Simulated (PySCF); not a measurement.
Species: methoxyacetyl chloride, C₃H₅ClO₂.
Numbering: `[CH3:1][O:2][CH2:3][C:4](=[O:5])[Cl:6]` (hydrogens: H7, H8, H9 on C1; H10, H11 on C3)

Structure used (GFN2-xTB), in Å, numbered top down from 1:
```xyz
11
C3H5ClO2 angstrom
C     -1.5395   -0.3027    0.4386
O     -0.7970    0.7519   -0.1396
C      0.5646    0.7368    0.1594
C      1.3271   -0.3587   -0.5441
O      0.9264   -1.2017   -1.2673
Cl     3.0538   -0.2672   -0.1417
H     -1.4540   -0.2871    1.5317
H     -1.2187   -1.2780    0.0647
H     -2.5743   -0.1300    0.1527
H      0.7488    0.6388    1.2421
H      0.9683    1.7006   -0.1677
```

The calculation used TDDFT B3LYP/def2-SVPD, vertical, gas phase, core orbitals frozen in the response (PySCF).

Transition dipole moments from the ground state, in atomic units and in the frame of the coordinates above (overall signs are arbitrary), for the states with f of 0.002 or more among the lowest 8:

```
state  E (eV)      μx      μy      μz
   S3   6.348  -0.110   0.052   0.081
   S4   6.694  -0.116  -0.059  -0.101
   S5   7.026  -0.007   0.095   0.177
   S6   7.136  -0.286   0.206   0.191
   S7   7.465  -0.967   0.037  -0.061
   S8   7.943  -0.040  -0.036  -0.212
```

**Question.** What oscillator strength does each state have?

**Answer.** f = (2/3) ΔE |μ|² with ΔE in hartree (27.2114 eV).

```tsv
state	|μ|² (au)	|μ| (D)	f
S3	0.021	0.37	0.003
S4	0.027	0.42	0.004
S5	0.040	0.51	0.007
S6	0.161	1.02	0.028
S7	0.940	2.46	0.172
S8	0.048	0.56	0.009
```

**Question.** What angle do the transition dipoles of S6 and S7 make?

**Answer.** |cos θ| = |μa·μb| / (|μa| |μb|) = 0.70, so θ ≈ 45° (taken between 0 and 90°, since the signs are arbitrary).

**Question.** How is the summed strength of these states shared among x, y and z?

**Answer.** (2/3) Σ ΔE μα² gives 0.190 for x, 0.010 for y and 0.024 for z, 0.224 in all.

**Question.** What peak molar absorption coefficient would the strongest computed level give as a lone Gaussian band 0.3 eV wide at half height?

**Answer.** ε(max) = 2.175×10⁸ f / FWHM, with the width in cm⁻¹. S7: 2.175×10⁸ × 0.1719 / 2420 ≈ 15000 L mol⁻¹ cm⁻¹.

One conformer stands for the species.

Cost: the TDDFT B3LYP/def2-SVPD run behind this (11 atoms in its input) took 76 s of wall time on one thread (processor not recorded).
